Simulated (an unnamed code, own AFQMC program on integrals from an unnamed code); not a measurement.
Integrals from the unnamed code, then the random walk in our own AFQMC program.

```yaml
crystal:
  periodic: [false, false, false]
  atoms:
    - {symbol: O, position_ang: [1.035784, -2.637095, -0.776326]}
    - {symbol: C, position_ang: [0.622847, -1.595862, -0.451788]}
    - {symbol: N, position_ang: [0.196137, -0.524769, -0.110506]}
    - {symbol: Al, position_ang: [-0.423771, 1.065494, 0.342731]}
    - {symbol: F, position_ang: [-0.481150, 2.226055, -0.840802]}
    - {symbol: H, position_ang: [-0.907747, 1.402278, 1.790492]}
basis:
  gaussian: {orbitals: def2-TZVP}
magnetization: {spin_polarized: false}
correlation: {method: ccsd_t, electrons: outside_noble_gas, hamiltonian_folder: ham}
```

```sh
$ dft run in.yaml --threads 1 --pin off --events-out ev --progress --plain --max-ram 16896MiB --backend cuda --devices 0, --max-vram 18GiB
```

afqmc runs on the folder ham with

```
--method phaseless --trial cisd --walkers 700 --populations 10 --least-time 60 --time-step 0.005 --steps-per-block 50 --equilibration-blocks 28 --max-blocks 4000 --target-error 0.0003 --factor-cut 1e-05 --seed 1733 --release-times 0.21,0.42,0.63,0.9 --release-step 0.03 --release-every 5 --taylor-order 6
```

Times are imaginary, in 1/Eh. The walk had a cap of 251 s. With eight or more populations the least sampling time is a fifth of least-time, and the error comes from their spread.

Output of the walk:

```
orbitals 158  electrons 13 13  factors 1082 of 1086
reference energy -509.38873896 Eh
CCSD correlation -0.88390002 Eh in 13 cycles, weight of the determinant in the CISD state 0.7973
energy of the start -510.272633 Eh
 block  time / (1/Eh)  mean weight  energy / Eh
     1     0.250  0.9986  -510.253001
     2     0.500  1.0010  -510.278239
     3     0.750  0.9998  -510.286878
     4     1.000  0.9998  -510.294673
     5     1.250  0.9997  -510.295139
    10     2.500  0.9998  -510.320782
    37     9.250  1.0002  -510.308990
    67    16.750  1.0000  -510.311355
    97    24.250  1.0000  -510.326790
   115    28.750  0.9993  -510.300543
   127    31.750  0.9998  -510.316831
   157    39.250  1.0007  -510.317444
   187    46.750  0.9978  -510.303921
   217    54.250  0.9968  -510.316385
   247    61.750  1.0009  -510.316894
   265    66.250  0.9990  -510.311620
error from the spread of 10 populations
released: time / (1/Eh)  energy / Eh  error  mean overlap
  0.21  -510.313595  0.000955  0.9879
  0.42  -510.312794  0.000875  0.9781
  0.63  -510.311456  0.000733  0.9773
  0.90  -510.313489  0.001241  0.9685
energy -510.312378 +/- 0.000873 Eh
(rows thinned)
```

The run passed its tests (sampling time, drift between the halves within three errors, error under three times the target), which doesn't prove that it has relaxed, ending at its cap on processor time.

Against this walk (error 23.8 meV) on the same determinant: CCSD(T) 64.1 meV higher. The error is statistical and leaves out the bias of the constraint. None of these is a sure reference here. Released to 0.90 1/Eh the energy moves by -30 ± 41 meV (both errors), within twice the noise.

Cautions: constraint bias not in the error; error above the target (23.8 against 8.2 meV).

The walk took 4.2 min on 1 × NVIDIA H100 80GB HBM3 with 2 threads of AMD EPYC 7R13 Processor (Zen 3) (shared host) (the card was shared). The log's last line is the phaseless energy.
